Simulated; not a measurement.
Relaxation of hydrogen peroxide (intended: SMILES OO; every atom displaced at random, sigma 0.40 A). Method: frozen-core CCSD(T)/def2-TZVP, restricted.

Input:
```yaml
crystal:
  periodic: [false, false, false]
  atoms:
    - { symbol: O, position_ang: [-0.6939, 0.2339, 0.3358] }
    - { symbol: O, position_ang: [1.2947, 0.0556, 0.0306] }
    - { symbol: H, position_ang: [-1.1987, -0.407, -0.4961] }
    - { symbol: H, position_ang: [0.5979, 0.1175, 0.1298] }
basis:
  gaussian: { orbitals: def2-TZVP }
correlation:
  method: ccsd_t
scf:
  omitted_lower_state_checks: [cluster_reference, increment]
magnetization:
  spin_polarized: false
relax:
  f_tol: 0.004
  max_steps: 150
  escape_saddle: false
```

Output:

```
[...]
cycle  82  -15.16992448 eV  change   -8.6e-4 eV  update   2.1e-4  0.07 s
cycle  83  -15.17076342 eV  change   -8.4e-4 eV  update   1.6e-4  0.07 s
cycle  84  -15.17084994 eV  change   -8.7e-5 eV  update   3.5e-4  0.08 s
cycle  85  -15.17110803 eV  change   -2.6e-4 eV  update   3.5e-4  0.08 s
cycle  86  -15.17124294 eV  change   -1.3e-4 eV  update   1.5e-4  0.08 s
cycle  87  -15.17166846 eV  change   -4.3e-4 eV  update   1.1e-4  0.08 s
cycle  88  -15.17165385 eV  change    1.5e-5 eV  update   1.3e-4  0.08 s
cycle  89  -15.17123407 eV  change    4.2e-4 eV  update   1.3e-4  0.08 s
cycle  90  -15.17124173 eV  change   -7.7e-6 eV  update   1.2e-4  0.07 s
cycle  91  -15.17129484 eV  change   -5.3e-5 eV  update   1.0e-4  0.07 s
cycle  92  -15.17119136 eV  change    1.0e-4 eV  update   9.9e-5  0.07 s
cycle  93  -15.17113357 eV  change    5.8e-5 eV  update   9.7e-5  0.07 s
cycle  94  -15.17071662 eV  change    4.2e-4 eV  update   9.6e-5  0.07 s
cycle  95  -15.17038233 eV  change    3.3e-4 eV  update   9.1e-5  0.07 s
cycle  96  -15.17060037 eV  change   -2.2e-4 eV  update   8.4e-5  0.08 s
cycle  97  -15.17055136 eV  change    4.9e-5 eV  update   7.9e-5  0.07 s
cycle  98  -15.17079190 eV  change   -2.4e-4 eV  update   6.9e-5  0.07 s
cycle  99  -15.17097745 eV  change   -1.9e-4 eV  update   4.6e-5  0.08 s
cycle 100  -15.17100722 eV  change   -3.0e-5 eV  update   4.3e-5  0.10 s
cycle 101  -15.17118503 eV  change   -1.8e-4 eV  update   3.1e-5  0.10 s
cycle 102  -15.17139421 eV  change   -2.1e-4 eV  update   2.3e-5  0.09 s
cycle 103  -15.17151935 eV  change   -1.3e-4 eV  update   1.2e-5  0.07 s
cycle 104  -15.17163699 eV  change   -1.2e-4 eV  update   9.7e-6  0.07 s
cycle 105  -15.17166210 eV  change   -2.5e-5 eV  update   6.0e-6  0.07 s
cycle 106  -15.17165575 eV  change    6.4e-6 eV  update   4.3e-6  0.07 s
cycle 107  -15.17164584 eV  change    9.9e-6 eV  update   3.3e-6  0.07 s
cycle 108  -15.17163753 eV  change    8.3e-6 eV  update   2.1e-6  0.07 s
cycle 109  -15.17162820 eV  change    9.3e-6 eV  update   1.7e-6  0.07 s
cycle 110  -15.17162478 eV  change    3.4e-6 eV  update   1.2e-6  0.07 s
cycle 111  -15.17162283 eV  change    1.9e-6 eV  update   9.9e-7  0.07 s
cycle 112  -15.17161882 eV  change    4.0e-6 eV  update   7.5e-7  0.07 s
cycle 113  -15.17161391 eV  change    4.9e-6 eV  update   5.3e-7  0.07 s
cycle 114  -15.17161078 eV  change    3.1e-6 eV  update   4.0e-7  0.07 s
cycle 115  -15.17160985 eV  change    9.4e-7 eV  update   3.1e-7  0.07 s
cycle 116  -15.17160861 eV  change    1.2e-6 eV  update   2.6e-7  0.07 s
cycle 117  -15.17160950 eV  change   -8.8e-7 eV  update   2.0e-7  0.07 s
cycle 118  -15.17160978 eV  change   -2.9e-7 eV  update   1.4e-7  0.07 s
cycle 119  -15.17161034 eV  change   -5.6e-7 eV  update   8.7e-8  0.07 s
cycle 120  -15.17161035 eV  change   -1.0e-8 eV  update   7.0e-8  0.07 s
cycle 121  -15.17161027 eV  change    8.1e-8 eV  update   5.0e-8  0.07 s
cycle 122  -15.17161031 eV  change   -3.9e-8 eV  update   2.9e-8  0.07 s
perturbative tasks: 0 of 3300
perturbative tasks: 165 of 3300
perturbative tasks: 330 of 3300
perturbative tasks: 495 of 3300
perturbative tasks: 660 of 3300
perturbative tasks: 825 of 3300
perturbative tasks: 990 of 3300
perturbative tasks: 1155 of 3300
perturbative tasks: 1320 of 3300
perturbative tasks: 1485 of 3300
perturbative tasks: 1650 of 3300
perturbative tasks: 1815 of 3300
perturbative tasks: 1980 of 3300
perturbative tasks: 2145 of 3300
perturbative tasks: 2310 of 3300
perturbative tasks: 2475 of 3300
perturbative tasks: 2640 of 3300
perturbative tasks: 2805 of 3300
perturbative tasks: 2970 of 3300
perturbative tasks: 3135 of 3300
perturbative correction -5.70720911 eV, -0.2097360664 hartree
WARN: these amplitudes may be one of several solutions (largest doubles amplitude 0.74, level shift 1.77 eV)
the calculation of the forces begins
densities: 0.27 GiB planned
WARN: the results are in doubt because the forces depend on a large response of the orbitals (multiplier 176.479) and may be wrong
relax step  74: F+E_penalty+E_count = -4119.56784674 eV  Δ(F+E_penalty+E_count) = +8.081e0 eV  max|allowed force component| = 3.544e2 eV/Å  Δτ_max = 0.0000 Å  (39 SCF iters, rejected (line search))
Unfinished report: …
this run last wrote the structure of step 52 to last_step.txt
Error: geometry relaxation stalled after 74 steps at max|allowed force component| = 2.93e2 eV/Å: a line search along the steepest descent rejected every trial down to a displacement of 9.8e-6 Å, where the energy changed by +8.08e0 eV against the -4.91e-3 eV the forces predict — the energy disagrees with the forces at that scale, which further steps cannot mend; in a Gaussian basis set `accuracy: high`, else tighten `scf.convergence` (under a hybrid functional on plane waves `scf.exx.energy_threshold` too), narrow the smearing (`scf.occupations.width`), refine the k-mesh (`kpoints`) and, where the input allows it, the basis (`basis.ecutwfc`)
```

Convergence was not reached. Cause: geometry relaxation stalled after 74 steps at max|allowed force component| = 2.93e2 eV/Å: a line search along the steepest descent rejected every trial down to a displacement of 9.8e-6 Å, where the energy changed by +8.08e0 eV against the -4.91e-3 eV the forces predict. By then the structure was no longer hydrogen peroxide: the O–O bond was broken, leaving two OH fragments. A restricted closed-shell reference cannot describe such a radical pair (T1 diagnostic 0.32), and the coupled-cluster amplitudes may have several solutions, so the energies and forces printed here are not physically meaningful.
